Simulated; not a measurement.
Input for the program: R-B3LYP/def2-TZVPPD on NH3 (SMILES N). Files ending in .json are basis or fitting sets from the Basis Set Exchange.

Input:
```yaml
crystal:
  periodic: [false, false, false]
  atoms:
    - {symbol: N, position_ang: [0.05793109, -0.19654714, 3.09406499]}
    - {symbol: H, position_ang: [0.00767695, 0.78687253, 3.34807106]}
    - {symbol: H, position_ang: [0.96514014, -0.55219767, 3.38493113]}
    - {symbol: H, position_ang: [-0.66638814, -0.70056836, 3.59764570]}
basis:
  gaussian:
    orbitals: def2-TZVPPD.json
hamiltonian:
  xc: {name: B3LYP}
scf: {lower_state_search: off}
```

Program output:

```
WARN dft: RAYON_NUM_THREADS=1 ignored (pool sized by the plan → 1); use --threads N
Functional definition: B3LYP
these checks for a lower state are left out or cut short: stability, starts, cluster_reference, orbital_swaps, neighbouring_geometries, increment
integrals: 0.01 GiB planned
356 factors; their error is unknown
mean field: 0.15 GiB planned
mean field evaluation 1: about -1533.4447 eV, gradient 5.9e1 eV
mean field evaluation 2: about -1522.5099 eV, gradient 8.7e1 eV
mean field evaluation 4: about -1539.8956 eV, gradient 5.1e-1 eV
mean field evaluation 8: about -1539.8958 eV, gradient 2.6e-1 eV
mean field -1539.89583543 eV, -56.5901281730 hartree, gradient 3.1e-6 eV, S^2 0.000000; 0 other end points of the search recorded, 0 dependent functions left out
reference -1539.89600209 eV, -56.5901342979 hartree; 5, 5 occupied and 83, 83 virtual orbitals, 356 factors
Total energy: -1539.89600209 eV, -56.5901342979 hartree
Checks for a lower state left out: stability, starts, cluster_reference, orbital_swaps, neighbouring_geometries, increment
```

The calculation finished and met its thresholds.

Cost: roughly 0.19 core-seconds.
